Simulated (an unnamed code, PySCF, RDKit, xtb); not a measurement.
# Solving AlSiH4F, step by step, part 2 of 2

Task: start from the formula AlSiH4F, draw up candidate structures, narrow them down in stages, and characterise the one that lies lowest at 600 K.

xtb, the unnamed code and PySCF; isolated molecules.

**12. Density, orbitals and dipole (PBE0/def2-TZVPD)**

Input file input.yaml:

```yaml
basis:
  gaussian:
    orbitals: def2-TZVPD
crystal:
  periodic: [false, false, false]
  atoms:
    - {symbol: Al, position_ang: [-0.435150, 1.946176, 0.628745]}
    - {symbol: F, position_ang: [-1.957881, 1.720524, 1.232376]}
    - {symbol: Si, position_ang: [1.415565, 1.332614, 2.111137]}
    - {symbol: H, position_ang: [-0.349783, 2.532401, -0.838062]}
    - {symbol: H, position_ang: [2.735564, 1.588968, 1.470383]}
    - {symbol: H, position_ang: [1.349348, -0.112966, 2.466262]}
    - {symbol: H, position_ang: [1.358747, 2.114653, 3.378096]}
hamiltonian:
  xc: {name: PBE0}
output: {forces: true, orbitals: {seedname: orbitals}}
```

Launch:

```bash
$ dft run input.yaml --threads 2 --pin off --max-ram 4350MiB --events-out events.jsonl --progress --plain --runs-dir runs
```

What it wrote (excerpt; [...] marks lines left out):

```text
Warning: RAYON_NUM_THREADS=2 ignored (pool sized by the plan → 2); use --threads N
Functional definition: PBE0
  name "PBE0"
[...]
991 factors; their error is unknown
[...]
mean field -17250.71709410 eV, -633.9521602521 hartree, gradient 1.8e-5 eV, S^2 0.000000; 0 other end points of the search recorded, 0 dependent functions left out
[...]
reference -17250.71713582 eV, -633.9521617853 hartree; 20, 20 occupied and 142, 142 virtual orbitals, 991 factors
Total energy: -17250.71713582 eV, -633.9521617853 hartree
Atom 0 at    -0.435150     1.946176     0.628745 Å, force     0.023208     0.004939    -0.012849 eV/Å
Atom 1 at    -1.957881     1.720524     1.232376 Å, force    -0.027078    -0.002564     0.006970 eV/Å
Atom 2 at     1.415565     1.332614     2.111137 Å, force     0.007385    -0.002504     0.006156 eV/Å
Atom 3 at    -0.349783     2.532401    -0.838062 Å, force    -0.004532     0.000339    -0.000772 eV/Å
Atom 4 at     2.735564     1.588968     1.470383 Å, force     0.001513     0.000032    -0.000120 eV/Å
Atom 5 at     1.349348    -0.112966     2.466262 Å, force    -0.000306    -0.001435    -0.000255 eV/Å
Atom 6 at     1.358747     2.114653     3.378096 Å, force    -0.000190     0.001194     0.000871 eV/Å
Dipole moment:     0.273182     0.034473    -0.092732 e Å
```

It took 1.7 s on 2 threads of Intel Xeon 6975P-C (Granite Rapids), shared host.

**13. Frequencies after a tight-binding relaxation (GFN2-xTB)**

Input file start.xyz:

```xyz
7
c602a
Al    -0.435150     1.946176     0.628745
F     -1.957881     1.720524     1.232376
Si     1.415565     1.332614     2.111137
H     -0.349783     2.532401    -0.838062
H      2.735564     1.588968     1.470383
H      1.349348    -0.112966     2.466262
H      1.358747     2.114653     3.378096
```

Launch:

```bash
$ xtb start.xyz --gfn 2 --ohess tight
```

What it wrote (excerpt; [...] marks lines left out):

```text
* xtb version 6.7.1
[...]
          :  # basis functions                  28          :
[...]
          :  # electrons                        18          :
[...]
          :  Hamiltonian                  GFN2-xTB          :
[...]
          :  net charge                          0          :
          :  unpaired electrons                  0          :
[...]
   *** convergence criteria satisfied after 12 iterations ***
[...]
   *** GEOMETRY OPTIMIZATION CONVERGED AFTER 11 ITERATIONS ***
[...]
   *** convergence criteria satisfied after 3 iterations ***
[...]
         ::                     SUMMARY                     ::
         :::::::::::::::::::::::::::::::::::::::::::::::::::::
         :: total energy              -9.648724000094 Eh    ::
         :: gradient norm              0.000109881552 Eh/a0 ::
         :: HOMO-LUMO gap              3.691372399337 eV    ::
         ::.................................................::
         :: SCC energy                -9.699787859353 Eh    ::
         :: -> isotropic ES            0.041608013663 Eh    ::
         :: -> anisotropic ES          0.003875599764 Eh    ::
         :: -> anisotropic XC         -0.003345962969 Eh    ::
         :: -> dispersion             -0.003075797041 Eh    ::
         :: repulsion energy           0.051063859259 Eh    ::
         :: add. restraining           0.000000000000 Eh    ::
         :: total charge               0.000000000000 e     ::
         :::::::::::::::::::::::::::::::::::::::::::::::::::::
[...]
         9        2.0000           -0.3706671             -10.0864 (HOMO)
        10                         -0.2350117              -6.3950 (LUMO)
[...]
     #   Z          covCN         q      C6AA      α(0)
     1  13 Al       2.454     0.344    97.644    20.421
     2   9 F        0.672    -0.255    11.834     4.061
     3  14 Si       3.643     0.372   100.785    19.251
     4   1 H        0.880    -0.165     8.535     4.573
     5   1 H        0.915    -0.106     5.790     3.764
     6   1 H        0.913    -0.095     5.410     3.638
     7   1 H        0.913    -0.095     5.406     3.637
[...]
          | TOTAL ENERGY               -9.648724000094 Eh   |
          | TOTAL ENTHALPY             -9.610630676536 Eh   |
          | TOTAL FREE ENERGY          -9.647533201016 Eh   |
          | GRADIENT NORM               0.000109886917 Eh/α |
[...]
```

**14. Electronic excitations (TD-B3LYP/def2-SVPD)**

An in-house driver calls PySCF's response routines at TD-B3LYP/def2-SVPD; it has no typed input.

What it wrote:

```text
coarse grid: 6816 points
cycle   1  E = -633.8865743211  dE = -1.686e-01  |g| = 5.895e-01  |ddm| = 2.510e+00
cycle   2  E = -633.6951076899  dE =  1.915e-01  |g| = 1.229e+00  |ddm| = 1.225e+00
cycle   3  E = -633.9522300685  dE = -2.571e-01  |g| = 3.506e-02  |ddm| = 7.813e-01
cycle   4  E = -633.9526529456  dE = -4.229e-04  |g| = 1.555e-02  |ddm| = 9.960e-02
cycle   5  E = -633.9527437673  dE = -9.082e-05  |g| = 2.040e-03  |ddm| = 2.797e-02
cycle   6  E = -633.9527450617  dE = -1.294e-06  |g| = 2.978e-04  |ddm| = 3.220e-03
final grid: 56912 points
cycle   7  E = -634.0346533858  dE = -5.677e-06  |g| = 2.337e-03  |ddm| = 1.269e-02
cycle   8  E = -634.0346519156  dE =  1.470e-06  |g| = 3.843e-03  |ddm| = 3.726e-03
cycle   9  E = -634.0346543283  dE = -2.413e-06  |g| = 1.935e-04  |ddm| = 2.291e-03
cycle  10  E = -634.0346543377  dE = -9.377e-09  |g| = 4.229e-05  |ddm| = 3.427e-04
cycle  11  E = -634.0346543384  dE = -6.767e-10  |g| = 7.381e-06  |ddm| = 9.034e-05
converged SCF energy = -634.0346543384

Static polarisability (au): isotropic 59.512, principal 51.236 54.042 73.258

Singlet excitations
state   eV       nm        f      main configurations
  1   4.6679    265.6   0.00751   H->L 0.99
  2   6.3198    196.2   0.02667   H->L+1 0.73, H->L+2 0.24
  3   6.6947    185.2   0.18814   H->L+2 0.60, H->L+1 0.22, H-2->L 0.14
  4   6.7189    184.5   0.00036   H-1->L 0.99
  5   6.9781    177.7   0.05406   H-2->L 0.72, H->L+3 0.17
  6   7.2443    171.1   0.06675   H-3->L 0.93
  7   7.4189    167.1   0.25753   H->L+3 0.68, H->L+4 0.13, H-2->L 0.09
  8   7.6668    161.7   0.23689   H->L+4 0.83, H->L+3 0.10

Triplet excitations (Tamm-Dancoff, eV): 4.0213 5.6505 5.7177
```

The roots found:

```tsv
excited state	energy (eV)	strength
1	4.668	0.0075
2	6.320	0.0267
3	6.695	0.1881
4	6.719	0.0004
5	6.978	0.0541
6	7.244	0.0668
7	7.419	0.2575
8	7.667	0.2369
```

**15. NMR shieldings (GIAO PBE0/pcSseg-1)**

An in-house driver calls PySCF's response routines at GIAO PBE0/pcSseg-1; it has no typed input.

What it wrote:

```text
coarse grid: 6816 points
cycle   1  E = -633.7748996725  dE = -1.722e-01  |g| = 6.083e-01  |ddm| = 2.263e+00
cycle   2  E = -633.6417971580  dE =  1.331e-01  |g| = 1.114e+00  |ddm| = 1.168e+00
cycle   3  E = -633.8383470892  dE = -1.965e-01  |g| = 3.129e-02  |ddm| = 7.800e-01
cycle   4  E = -633.8385874075  dE = -2.403e-04  |g| = 1.315e-02  |ddm| = 5.952e-02
cycle   5  E = -633.8386265000  dE = -3.909e-05  |g| = 1.771e-03  |ddm| = 1.636e-02
cycle   6  E = -633.8386271538  dE = -6.537e-07  |g| = 1.944e-04  |ddm| = 1.953e-03
final grid: 56912 points
cycle   7  E = -633.8609695760  dE = -1.208e-05  |g| = 1.376e-03  |ddm| = 6.404e-03
cycle   8  E = -633.8609697320  dE = -1.560e-07  |g| = 6.454e-04  |ddm| = 1.568e-03
cycle   9  E = -633.8609697907  dE = -5.869e-08  |g| = 1.146e-04  |ddm| = 7.067e-04
cycle  10  E = -633.8609697934  dE = -2.650e-09  |g| = 5.677e-05  |ddm| = 1.514e-04
cycle  11  E = -633.8609697938  dE = -4.356e-10  |g| = 1.570e-05  |ddm| = 4.000e-05
converged SCF energy = -633.8609697938

GIAO shielding tensors (ppm)
atom      isotropic    diamagn.    paramagn.     s11        s22        s33       span
  0 Al     342.270     792.618    -450.348    215.641    339.691    471.478    255.837
  1 F      279.321     469.140    -189.819    133.910    306.743    397.311    263.401
  2 Si     486.008     880.813    -394.805    476.364    480.701    500.960     24.595
  3 H       25.994      27.730      -1.736     22.720     23.419     31.844      9.124
  4 H       28.327      29.352      -1.025     25.639     25.760     33.581      7.943
  5 H       28.254      30.131      -1.877     25.358     26.008     33.398      8.040
  6 H       28.254      28.168       0.086     25.351     26.010     33.402      8.051
```

Isotropic shieldings, averaged over atoms that the bond graph makes equivalent (absolute, not shifts):

```tsv
atoms	shielding (ppm)
Al1	342.3
F2	279.3
Si3	486.0
H4	25.99
H5, H6, H7	28.28
```

**16. The cation at the same geometry (PBE0/def2-TZVPD)**

input.yaml, as its differences from that of step 12:

```diff
@@ -1,4 +1,3 @@
 basis:
-  gaussian:
-    orbitals: def2-TZVPD
+  gaussian: {orbitals: def2-TZVPD}
 crystal:
@@ -13,4 +12,4 @@
     - {symbol: H, position_ang: [1.358747, 2.114653, 3.378096]}
-hamiltonian:
-  xc: {name: PBE0}
-output: {forces: true, orbitals: {seedname: orbitals}}
+total_charge: 1
+hamiltonian: {xc: {name: PBE0}}
+magnetization: {spin_polarized: true, initial_magnetization: 1}
```

Launch:

```bash
$ dft run input.yaml --threads 2 --pin off --max-ram 4350MiB --events-out events.jsonl --progress --plain --runs-dir runs
```

What it wrote:

```text
Warning: RAYON_NUM_THREADS=2 ignored (pool sized by the plan → 2); use --threads N
[... 2 set-up lines as earlier in the session ...]
  parameter a = 0.25
  parameter kappa = 0.804
  parameter beta = 0.06672455060314922
  exchange = (1 - a)*pbe_x(kappa = kappa, mu = beta*pi^2/3) + a*exact_x
  correlation = pbe_c(beta = beta)
991 factors; their error is unknown
mean field evaluation 1: about -17231.5122 eV, gradient 5.6e1 eV
mean field evaluation 2: about -17116.3117 eV, gradient 1.6e2 eV
mean field evaluation 4: about -17240.5624 eV, gradient 5.0e0 eV
mean field evaluation 8: about -17240.7041 eV, gradient 1.4e-1 eV
mean field evaluation 16: about -17240.7270 eV, gradient 2.8e-4 eV
mean field -17240.72698531 eV, -633.5850305255 hartree, gradient 2.7e-5 eV, S^2 0.760532; 0 other end points of the search recorded, 0 dependent functions left out
reference -17240.72702161 eV, -633.5850318598 hartree; 20, 19 occupied and 142, 143 virtual orbitals, 991 factors
Total energy: -17240.72702161 eV, -633.5850318598 hartree
```

It took 2.5 s on 2 threads of Intel Xeon 6975P-C (Granite Rapids), shared host.

Difference from the parent: 9.99 eV.

**17. The anion at the same geometry (PBE0/def2-TZVPD)**

input.yaml, as its differences from that of step 16:

```diff
@@ -1,3 +1 @@
-basis:
-  gaussian: {orbitals: def2-TZVPD}
 crystal:
@@ -12,4 +10,12 @@
     - {symbol: H, position_ang: [1.358747, 2.114653, 3.378096]}
-total_charge: 1
-hamiltonian: {xc: {name: PBE0}}
-magnetization: {spin_polarized: true, initial_magnetization: 1}
+basis:
+  gaussian:
+    orbitals: def2-TZVPD
+total_charge: -1
+magnetization:
+  spin_polarized: true
+  initial_magnetization: 1
+hamiltonian:
+  xc: {name: PBE0}
+scf:
+  lower_state_search: "off"
```

Launch:

```bash
$ dft run input.yaml --threads 2 --pin off --max-ram 4350MiB --events-out events.jsonl --progress --plain --runs-dir runs
```

What it wrote (excerpt; [...] marks lines left out):

```text
Warning: RAYON_NUM_THREADS=2 ignored (pool sized by the plan → 2); use --threads N
[... 2 set-up lines as earlier in the session ...]
[...]
991 factors; their error is unknown
[...]
mean field -17251.02559575 eV, -633.9634974788 hartree, gradient 8.1e-6 eV, S^2 0.756838; 0 other end points of the search recorded, 0 dependent functions left out
reference -17251.02564386 eV, -633.9634992468 hartree; 21, 20 occupied and 141, 142 virtual orbitals, 991 factors
Total energy: -17251.02564386 eV, -633.9634992468 hartree
Checks for a lower state left out: stability, starts, cluster_reference, orbital_swaps, neighbouring_geometries, increment
```

Run time: 1.7 s. Hardware: 2 threads of Intel Xeon 6975P-C (Granite Rapids), shared host.

Parent less the species with the added electron: 0.31 eV.

**18. The triplet at the same geometry (PBE0/def2-TZVPD)**

input.yaml, as its differences from that of step 17:

```diff
@@ -13,9 +13,6 @@
     orbitals: def2-TZVPD
-total_charge: -1
 magnetization:
   spin_polarized: true
-  initial_magnetization: 1
+  initial_magnetization: 2
 hamiltonian:
-  xc: {name: PBE0}
-scf:
-  lower_state_search: "off"
+  xc: pbe0
```

Launch:

```bash
$ dft run input.yaml --threads 2 --pin off --max-ram 4350MiB --events-out events.jsonl --progress --plain --runs-dir runs
```

What it wrote (excerpt; [...] marks lines left out):

```text
Warning: RAYON_NUM_THREADS=2 ignored (pool sized by the plan → 2); use --threads N
[... 7 set-up lines as earlier in the session ...]
991 factors; their error is unknown
mean field evaluation 1: about -17244.3864 eV, gradient 2.7e1 eV
mean field evaluation 2: about -17233.0778 eV, gradient 6.4e1 eV
mean field evaluation 4: about -17246.7216 eV, gradient 1.7e0 eV
mean field evaluation 8: about -17246.7465 eV, gradient 1.3e-1 eV
mean field evaluation 16: about -17246.7706 eV, gradient 1.7e-4 eV
mean field -17246.77056845 eV, -633.8071281097 hartree, gradient 2.5e-5 eV, S^2 2.004366; 0 other end points of the search recorded, 0 dependent functions left out
reference -17246.77060960 eV, -633.8071296217 hartree; 21, 19 occupied and 141, 143 virtual orbitals, 991 factors
Total energy: -17246.77060960 eV, -633.8071296217 hartree
```

It took 2.6 s on 2 threads of Intel Xeon 6975P-C (Granite Rapids), shared host.

It lies 3.95 eV above the singlet.

**19. Stability of the closed-shell solution (PBE0/def2-SVP)**

Input file input.py:

```python
# [F][AlH][SiH3]
from pyscf import gto, dft

mol = gto.Mole()
mol.atom = [
    ('Al', (-0.435150, 1.946176, 0.628745)),
    ('F', (-1.957881, 1.720524, 1.232376)),
    ('Si', (1.415565, 1.332614, 2.111137)),
    ('H', (-0.349783, 2.532401, -0.838062)),
    ('H', (2.735564, 1.588968, 1.470383)),
    ('H', (1.349348, -0.112966, 2.466262)),
    ('H', (1.358747, 2.114653, 3.378096)),
]
mol.max_memory = 3100
mol.basis = 'def2-svp'
mol.verbose = 3
mol.build()

mf = dft.RKS(mol, xc='pbe0')
mf = mf.density_fit(auxbasis='def2-universal-jkfit')
mf.max_cycle = 100
mf.grids.level = 3
mf.kernel()
if not mf.converged:
    mf = mf.newton().run(mf.mo_coeff, mf.mo_occ)

energy = mf.e_tot
print('E = %.10f Eh' % energy)
mo_i, mo_e, stable_i, stable_e = mf.stability(internal=True, external=True, return_status=True)
print('stable: internal', stable_i, 'external', stable_e)
```

Launch:

```bash
$ OMP_NUM_THREADS=2 python input.py
```

What it wrote:

```text
converged SCF energy = -633.63578675035
E = -633.6357867504 Eh
<class 'pyscf.df.df_jk.DFRKS'> wavefunction is stable in the internal stability analysis
<class 'pyscf.df.df_jk.DFRKS'> wavefunction is stable in the real -> complex stability analysis
<class 'pyscf.df.df_jk.DFRKS'> wavefunction is stable in the RHF/RKS -> UHF/UKS stability analysis
stable: internal True external True
```

**20. Outcome**

The summary covers parts 1 to 2.

| quantity | value |
| --- | --- |
| lowest structure found | [F][AlH][SiH3], singlet, Cs |
| next finalist | F[SiH2][AlH2], singlet, 20.8 kcal/mol higher in G |
| share at equilibrium, among the finalists | 100.0 % |
| funnel | 14 starts, 10 minima at GFN2-xTB, 10 screening runs, 3 relaxed, 2 ranked |
| harmonic wavenumbers, lowest and highest (PBE0-D4/def2-TZVP) | 14 and 2216 cm⁻¹ |
| rotational constants, same geometry | 0.6208, 0.09837, 0.08749 cm⁻¹ |
| dipole moment (PBE0/def2-TZVPD) | 1.40 D |
| HOMO energy (PBE0/def2-TZVPD) | -7.88 eV |
| LUMO energy (PBE0/def2-TZVPD) | -1.85 eV |
| HOMO–LUMO gap (PBE0/def2-TZVPD) | 6.03 eV |
| lowest excitation (TD-B3LYP/def2-SVPD) | 4.67 eV (f = 0.008) |
| strongest of the states computed, same level | 7.42 eV (f = 0.258) |
| lowest triplet excitation, same level, Tamm-Dancoff | 4.02 eV |
| vertical ionisation energy | 9.99 eV |
| vertical electron affinity | 0.31 eV |
| vertical triplet less singlet | +3.95 eV |

In words: The search ends on `[F][AlH][SiH3]`. Among the finalists first place is clear (20.8 kcal/mol); structures outside the list aren't covered. GFN2-xTB, HF/STO-3G, r2SCAN-D4/def2-SVP, PBE0-D4/def2-TZVP, HF/def2-TZVP and MP2/def2-TZVP already put its bonding pattern lowest among the structures in one piece. The search is not exhaustive (a finite list of starts, one conformer a finalist), so a lower isomer can't be ruled out. Patterns outside the rules of the enumeration were met only by chance.
